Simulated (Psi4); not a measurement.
# doublet C4H10S+: levels of theory compared

Aim: a comparison of 3 runs (UHF/STO-3G, UB3LYP/6-31G*, UTPSSh/6-31G*) of doublet C4H10S+. 

The results are computed with Psi4 1.11.

1 further run of the same task is left out (set aside as unsound or not needed).

## (1) Starting point

The species is C4H10S+ (15 atoms), meant as a doublet with charge +1. SMILES of the parent species: `CCCCS`. Geometry: relaxed at PBE0-D4/def2-TZVP. This is one conformer, not always the lowest. That shape belongs to the parent species and isn't relaxed for this state.

Bond lengths: C1–C2 1.519 Å, C2–C3 1.521 Å, C3–C4 1.516 Å, C4–S5 1.811 Å, C1–H6 1.093 Å, C1–H7 1.092 Å, C1–H8 1.093 Å, C2–H9 1.096 Å, C2–H10 1.096 Å, C3–H11 1.096 Å, C3–H12 1.095 Å, C4–H13 1.094 Å, C4–H14 1.093 Å, S5–H15 1.343 Å. Some angles: C1–C2–C3 112.7°, C2–C3–C4 112.6°, C3–C4–S5 114.4°, C1–C2–H9 109.7°, C1–C2–H10 109.7°, C3–C2–H9 109.4°, C3–C2–H10 109.2°, C2–C1–H6 111.1°, C2–C1–H7 111.5°, C2–C1–H8 111.1°.

## (2) Energy and gradient at UHF/STO-3G (run 1)

c4h10s.dat reads:

```
memory 1600 MB

molecule system {
  1 2
  C     -2.177500     0.034500     0.146000
  C     -0.850100     0.015500    -0.592000
  C      0.344200     0.092700     0.347100
  C      1.667600     0.064700    -0.391700
  S      3.123200     0.226900     0.673800
  H     -2.257200    -0.810900     0.834800
  H     -3.021300    -0.019300    -0.545300
  H     -2.287200     0.949500     0.734500
  H     -0.777800    -0.895400    -1.197500
  H     -0.808900     0.852900    -1.298100
  H      0.307500    -0.744500     1.054000
  H      0.289500     1.004100     0.951200
  H      1.740500     0.912500    -1.078900
  H      1.763200    -0.840700    -0.995600
  H      2.922200    -0.893000     1.387000
  symmetry c1
}

set basis STO-3G
set reference uhf
set puream true
set e_convergence 1e-09
set d_convergence 1e-08
set scf_type pk
set maxiter 200

gradient("hf")
print_variables()
```

Launch:

```console
$ psi4 -i c4h10s.dat -o c4h10s.out -n 1
```

c4h10s.out:

```text
[...]
  Running in c1 symmetry.
[...]
  Nuclear repulsion =  223.871496066331815
[...]
  Multiplicity = 2
[...]
  Nalpha       = 25
  Nbeta        = 24
[...]
    Number of basis functions: 39
[...]
   @UHF iter   1:  -548.37821823643264   -4.02749e+00   5.70667e-03 DIIS/ADIIS
[...]
   @UHF iter  16:  -548.42260077154833    1.13687e-13   3.51800e-09 DIIS
[...]
   @S^2 Observed:                7.584967447E-01
[...]
    Orbital Energies [Eh]
    ---------------------
    Alpha Occupied:
       1A    -91.266927     2A    -11.320873     3A    -11.249878
       4A    -11.199717     5A    -11.159777     6A     -9.142939
       7A     -6.790438     8A     -6.770908     9A     -6.767570
      10A     -1.343576    11A     -1.208887    12A     -1.107422
      13A     -1.011605    14A     -0.929078    15A     -0.859769
      16A     -0.794527    17A     -0.774857    18A     -0.744101
      19A     -0.713086    20A     -0.694123    21A     -0.669575
      22A     -0.649555    23A     -0.598818    24A     -0.588663
      25A     -0.579965
    Alpha Virtual:
[...]
  @UHF Final Energy:  -548.42260077154833
   => Energetics <=
    Nuclear Repulsion Energy =            223.8714960663318152
    One-Electron Energy =               -1187.6943989980159131
    Two-Electron Energy =                 415.4003021601357659
    Total Energy =                       -548.4226007715483320
  UHF NO Occupations:
  HONO-2 :   23  A 1.9981741
  HONO-1 :   24  A 1.9977454
[...]
 Multipole Moments:
 ------------------------------------------------------------------------------------
     Multipole            Electronic (a.u.)      Nuclear  (a.u.)        Total (a.u.)
 ------------------------------------------------------------------------------------
 L = 1.  Multiply by 2.5417464519 to convert [e a0] to [Debye]
 Dipole X            :         13.3539343          -10.8419884            2.5119458
 Dipole Y            :          1.0347925           -1.4146676           -0.3798751
 Dipole Z            :          2.2448590           -1.7447163            0.5001427
 Magnitude           :                                                    2.5892701
[...]
  -Total Gradient:
     Atom            X                  Y                   Z
    ------   -----------------  -----------------  -----------------
       1        0.020534924694    -0.000837380482    -0.019677349103
       2       -0.000752491098     0.001200848664     0.038472363886
       3        0.004839217126     0.000740462383    -0.047758466169
       4        0.000849219420    -0.011147511591     0.043070927825
       5       -0.010549325885    -0.002857866805    -0.005357723138
       6       -0.001170850340    -0.004035998118     0.004557633740
       7       -0.007143264147    -0.000165655052    -0.000752919597
       8       -0.001297690007     0.004530277981     0.004105447967
       9       -0.000029827393    -0.003976417670    -0.004891638259
      10        0.000143229435     0.003520375603    -0.005134978471
      11        0.000388800013    -0.002919510448     0.004530946836
      12        0.001265424784     0.002448703093     0.004378046191
[...]
```

It took 1.7 s on 1 thread of Intel Xeon 6975P-C (Granite Rapids), shared host; peak memory 0.18 GiB.

## (3) Energy and gradient at UB3LYP/6-31G(d) (spherical functions) (run 2)

c4h10s.in reads:

```
memory 1600 mb

molecule {
  1 2
  C     -2.177500     0.034500     0.146000
  C     -0.850100     0.015500    -0.592000
  C      0.344200     0.092700     0.347100
  C      1.667600     0.064700    -0.391700
  S      3.123200     0.226900     0.673800
  H     -2.257200    -0.810900     0.834800
  H     -3.021300    -0.019300    -0.545300
  H     -2.287200     0.949500     0.734500
  H     -0.777800    -0.895400    -1.197500
  H     -0.808900     0.852900    -1.298100
  H      0.307500    -0.744500     1.054000
  H      0.289500     1.004100     0.951200
  H      1.740500     0.912500    -1.078900
  H      1.763200    -0.840700    -0.995600
  H      2.922200    -0.893000     1.387000
  symmetry c1
  no_reorient
  no_com
}

set basis 6-31G*
set reference uks
set puream true
set e_convergence 1e-09
set d_convergence 1e-08
set scf_type pk
set dft_radial_points 99
set dft_spherical_points 590
set maxiter 200

E, wfn = gradient("b3lyp", return_wfn=True)
oeprop(wfn, "DIPOLE", "LOWDIN_CHARGES", "WIBERG_LOWDIN_INDICES")
```

Launch:

```console
$ psi4 -i c4h10s.in -o c4h10s.out -n 1
```

c4h10s.out:

```text
[...]
  Running in c1 symmetry.
[...]
  Nuclear repulsion =  223.871496066331815
[...]
  Multiplicity = 2
[...]
  Nalpha       = 25
  Nbeta        = 24
[...]
    Number of basis functions: 94
[...]
   @UKS iter   1:  -555.92500203613270    1.12299e-01   8.74813e-03 ADIIS/DIIS
[...]
   @UKS iter  16:  -556.30510295751924   -5.45697e-12   4.12921e-09 DIIS
[...]
   @S^2 Observed:                7.532076522E-01
[...]
    Orbital Energies [Eh]
    ---------------------
    Alpha Occupied:
       1A    -89.177715     2A    -10.436878     3A    -10.378226
       4A    -10.340075     5A    -10.304849     6A     -8.253377
       7A     -6.219971     8A     -6.213231     9A     -6.209148
      10A     -1.071205    11A     -0.974959    12A     -0.896053
      13A     -0.818576    14A     -0.753469    15A     -0.707750
      16A     -0.658811    17A     -0.638020    18A     -0.616892
      19A     -0.591133    20A     -0.561069    21A     -0.551561
      22A     -0.535381    23A     -0.507854    24A     -0.494326
      25A     -0.483032
    Alpha Virtual:
[...]
  @UKS Final Energy:  -556.30510295751924
   => Energetics <=
    Nuclear Repulsion Energy =            223.8714960663318152
    One-Electron Energy =               -1194.8668261608474950
    Two-Electron Energy =                 455.7827191185492666
    DFT Exchange-Correlation Energy =     -41.0924919815528114
    Empirical Dispersion Energy =           0.0000000000000000
    VV10 Nonlocal Energy =                  0.0000000000000000
    Total Energy =                       -556.3051029575192388
[...]
  -Total Gradient:
     Atom            X                  Y                   Z
    ------   -----------------  -----------------  -----------------
       1       -0.001031182844    -0.000809470876    -0.013841808669
       2        0.002560076139     0.000385312990     0.023655363443
       3        0.006247981376     0.002161971118    -0.033852242784
       4       -0.011846079637    -0.010799878708     0.022514748793
       5        0.005386800273    -0.002996316852     0.003502805701
       6        0.001047703177     0.001588689118    -0.000703834209
       7       -0.000209341589    -0.000230967436     0.004590561461
       8        0.001925653494    -0.001811396014    -0.000492816548
       9       -0.001319311262     0.001555880210     0.000452300804
      10        0.000002877849    -0.001077714260     0.000704898598
      11        0.001256785098     0.001533308159    -0.000872430704
      12        0.001239044263    -0.001694415101    -0.000353590839
[...]
 Multipole Moments:
 ------------------------------------------------------------------------------------
     Multipole            Electronic (a.u.)      Nuclear  (a.u.)        Total (a.u.)
 ------------------------------------------------------------------------------------
 L = 1.  Multiply by 2.5417464519 to convert [e a0] to [Debye]
 Dipole X            :        -75.6250894           78.8902076            3.2651182
 Dipole Y            :         -8.4577961            8.2958977           -0.1618984
 Dipole Z            :        -13.9633469           14.5193327            0.5559858
 Magnitude           :                                                    3.3160712
[...]
```

Wall time 52 s (1 thread of Intel Xeon 6975P-C (Granite Rapids), shared host); peak memory 0.88 GiB.

## (4) Energy and forces at UTPSSh/6-31G(d) (spherical functions) (run 3)

c4h10s.py reads:

```python
import psi4

psi4.set_memory(1600000000)
psi4.set_num_threads(1)
psi4.set_output_file('run.log', False)

mol = psi4.geometry("""
1 2
C     -2.177500     0.034500     0.146000
C     -0.850100     0.015500    -0.592000
C      0.344200     0.092700     0.347100
C      1.667600     0.064700    -0.391700
S      3.123200     0.226900     0.673800
H     -2.257200    -0.810900     0.834800
H     -3.021300    -0.019300    -0.545300
H     -2.287200     0.949500     0.734500
H     -0.777800    -0.895400    -1.197500
H     -0.808900     0.852900    -1.298100
H      0.307500    -0.744500     1.054000
H      0.289500     1.004100     0.951200
H      1.740500     0.912500    -1.078900
H      1.763200    -0.840700    -0.995600
H      2.922200    -0.893000     1.387000
units angstrom
symmetry c1
""")

psi4.set_options({
    'basis': '6-31G*',
    'reference': 'uks',
    'puream': True,
    'e_convergence': 1e-09,
    'd_convergence': 1e-08,
    'scf_type': 'pk',
    'dft_radial_points': 99,
    'dft_spherical_points': 590,
    'maxiter': 200,
})

result = psi4.gradient('tpssh')
print('gradient / Eh bohr^-1')
print(result.np.round(6))
for k, v in sorted(psi4.core.scalar_variables().items()):
    print(f'{k:45s} {v:18.10f}')
```

Launch:

```console
$ python c4h10s.py
```

run.log:

```text
[...]
  Running in c1 symmetry.
[...]
  Nuclear repulsion =  223.871496066331815
[...]
  Multiplicity = 2
[...]
  Nalpha       = 25
  Nbeta        = 24
[...]
    Number of basis functions: 94
[...]
   @UKS iter   1:  -555.94318288405532    1.13151e-01   8.72949e-03 ADIIS/DIIS
[...]
   @UKS iter  16:  -556.32368265987338   -1.81899e-12   5.97170e-09 DIIS
[...]
   @S^2 Observed:                7.537998651E-01
[...]
    Orbital Energies [Eh]
    ---------------------
    Alpha Occupied:
       1A    -89.020893     2A    -10.375719     3A    -10.319658
       4A    -10.282788     5A    -10.249014     6A     -8.169389
       7A     -6.122431     8A     -6.116579     9A     -6.112187
      10A     -1.045261    11A     -0.954324    12A     -0.877446
      13A     -0.800896    14A     -0.737603    15A     -0.688497
      16A     -0.640799    17A     -0.620326    18A     -0.599365
      19A     -0.574370    20A     -0.545853    21A     -0.534334
      22A     -0.520253    23A     -0.492332    24A     -0.480557
      25A     -0.469583
    Alpha Virtual:
[...]
  @UKS Final Energy:  -556.32368265987338
   => Energetics <=
    Nuclear Repulsion Energy =            223.8714960663318152
    One-Electron Energy =               -1194.8826847372893099
    Two-Electron Energy =                 460.7119675904945097
    DFT Exchange-Correlation Energy =     -46.0244615794103851
    Empirical Dispersion Energy =           0.0000000000000000
    VV10 Nonlocal Energy =                  0.0000000000000000
    Total Energy =                       -556.3236826598733842
[...]
 Multipole Moments:
 ------------------------------------------------------------------------------------
     Multipole            Electronic (a.u.)      Nuclear  (a.u.)        Total (a.u.)
 ------------------------------------------------------------------------------------
 L = 1.  Multiply by 2.5417464519 to convert [e a0] to [Debye]
 Dipole X            :         12.1486295          -10.8419884            1.3066411
 Dipole Y            :          1.0493818           -1.4146676           -0.3652858
 Dipole Z            :          1.9474784           -1.7447163            0.2027621
 Magnitude           :                                                    1.3718080
[...]
  -Total Gradient:
     Atom            X                  Y                   Z
    ------   -----------------  -----------------  -----------------
       1       -0.001278423170    -0.000959509716    -0.016885002939
       2        0.002477458245     0.000687641494     0.027555035898
       3        0.006986534743     0.001919147540    -0.037482183815
       4       -0.013288329672    -0.010036406091     0.024111878842
       5        0.007562342245    -0.001324433763     0.002529062890
       6        0.000809138016     0.001552111951    -0.000485744953
       7       -0.000566410533    -0.000305243928     0.005658055683
       8        0.001911777593    -0.001798257404    -0.000268810677
       9       -0.001403903382     0.001539590581     0.000087509218
      10        0.000057110088    -0.001108049494     0.000348547601
      11        0.001208454927     0.001610325939    -0.000578050402
      12        0.001028711080    -0.001777360568    -0.000095096285
[...]
```

On the terminal:

```text
gradient / Eh bohr^-1
[[-1.2780e-03 -9.6000e-04 -1.6885e-02]
 [ 2.4770e-03  6.8800e-04  2.7555e-02]
 [ 6.9870e-03  1.9190e-03 -3.7482e-02]
 [-1.3288e-02 -1.0036e-02  2.4112e-02]
 [ 7.5620e-03 -1.3240e-03  2.5290e-03]
 [ 8.0900e-04  1.5520e-03 -4.8600e-04]
 [-5.6600e-04 -3.0500e-04  5.6580e-03]
 [ 1.9120e-03 -1.7980e-03 -2.6900e-04]
 [-1.4040e-03  1.5400e-03  8.8000e-05]
 [ 5.7000e-05 -1.1080e-03  3.4900e-04]
 [ 1.2080e-03  1.6100e-03 -5.7800e-04]
 [ 1.0290e-03 -1.7770e-03 -9.5000e-05]
 [-1.8880e-03 -1.0270e-03  5.2700e-04]
 [-2.5900e-03  6.4320e-03 -1.4260e-03]
 [-1.0320e-03  4.5950e-03 -3.5960e-03]]
CURRENT ENERGY                                   -556.3236826599
CURRENT REFERENCE ENERGY                         -556.3236826599
DD SOLVATION ENERGY                                 0.0000000000
DFT FUNCTIONAL TOTAL ENERGY                      -556.3236826599
DFT TOTAL ENERGY                                 -556.3236826599
DFT VV10 ENERGY                                     0.0000000000
DFT XC ENERGY                                     -46.0244615794
GRID ELECTRONS ALPHA                               25.0000000755
GRID ELECTRONS BETA                                24.0000000264
GRID ELECTRONS TOTAL                               49.0000001019
NUCLEAR REPULSION ENERGY                          223.8714960663
ONE-ELECTRON ENERGY                             -1194.8826847373
PCM POLARIZATION ENERGY                             0.0000000000
PE ENERGY                                           0.0000000000
SCF ITERATION ENERGY                             -556.3236826599
SCF ITERATIONS                                     16.0000000000
SCF TOTAL ENERGY                                 -556.3236826599
TWO-ELECTRON ENERGY                               460.7119675905
XC GRID RADIAL POINTS                              99.0000000000
XC GRID SPHERICAL POINTS                          590.0000000000
XC GRID TOTAL POINTS                           814807.0000000000
```

It took 1.9 min on 1 thread of Intel Xeon 6975P-C (Granite Rapids), shared host; peak memory 0.93 GiB.

## (5) Overview of the runs

| run | level | integration grid | properties | energy (Eh) | HOMO energy (eV) | LUMO energy (eV) | ⟨S²⟩ | wall time |
| --- | --- | --- | --- | --- | --- | --- | --- | --- |
| 1 | UHF/STO-3G | – | – | -548.422601 | -15.78 | -4.54 | 0.758 | 1.7 s |
| 2 | UB3LYP/6-31G* (spherical functions) | 99 radial × 590 angular | (dipole, lowdin, wiberg) | -556.305103 | -13.13 | -11.49 | 0.753 | 52 s |
| 3 | UTPSSh/6-31G* (spherical functions) | 99 radial × 590 angular | – | -556.323683 | -12.77 | -11.62 | 0.754 | 1.9 min |

## (6) Results

| quantity | value |
| --- | --- |
| run 3: total energy | -556.32368 Eh |
| run 3: HOMO energy (highest over α and β) | -12.77 eV |
| run 3: LUMO energy (lowest over α and β) | -11.62 eV |
| run 3: ⟨S²⟩ | 0.754 |
| run 3: largest force on an atom | 1.963 eV/Å |

What this shows: Totals of different functionals can't be ranked against each other. In run 1 the basis is minimal, so the values are rough. All runs together took 2.8 min, the longest 1.9 min.
